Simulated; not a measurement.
# CCl3F: the cost of one run

Computed with an electronic-structure code (the levels named in each step, unless a step's input says otherwise).

**1. Starting point**

Bond lengths: F1–C2 1.337 Å, C2–Cl3 1.771 Å, C2–Cl4 1.772 Å, C2–Cl5 1.771 Å. Angles: F1–C2–Cl3 108.6°, F1–C2–Cl4 108.6°, F1–C2–Cl5 108.5°, Cl3–C2–Cl4 110.4°, Cl3–C2–Cl5 110.4°, Cl4–C2–Cl5 110.4°.

Coordinates:

```xyz
5

F    -0.0041   -0.0255    1.5883
C    -0.0004   -0.0041    0.2514
Cl    1.5165   -0.7177   -0.3193
Cl   -1.3828   -0.9456   -0.3324
Cl   -0.1307    1.6789   -0.2846
```

**2. A rough first relaxation, PBE-D4/def2-SVP**

input.yaml

```yaml
crystal:
  periodic: [false, false, false]
  atoms:
    - { symbol: F, position_ang: [-0.00407, -0.02547, 1.58832] }
    - { symbol: C, position_ang: [-0.00038, -0.00412, 0.25144] }
    - { symbol: Cl, position_ang: [1.51654, -0.71769, -0.3193] }
    - { symbol: Cl, position_ang: [-1.38283, -0.94563, -0.33242] }
    - { symbol: Cl, position_ang: [-0.13071, 1.67894, -0.2846] }
magnetization:
  spin_polarized: true
  initial_magnetization: 1
total_charge: 1
basis:
  gaussian: { orbitals: def2-SVP }
hamiltonian:
  xc: pbe
  dispersion: d4
relax:
  f_tol: 0.03
  max_steps: 200
```

On the command line:

```bash
$ dft run input.yaml --threads 4 --pin off --max-ram 10240MiB --backend cpu --events-out ev --progress --plain --runs-dir out
```

Q: Estimate wall time and peak memory on 4 threads of Intel Xeon at 2.70GHz, shared host.

About 8.9 s, with a peak of 0.2 GiB.
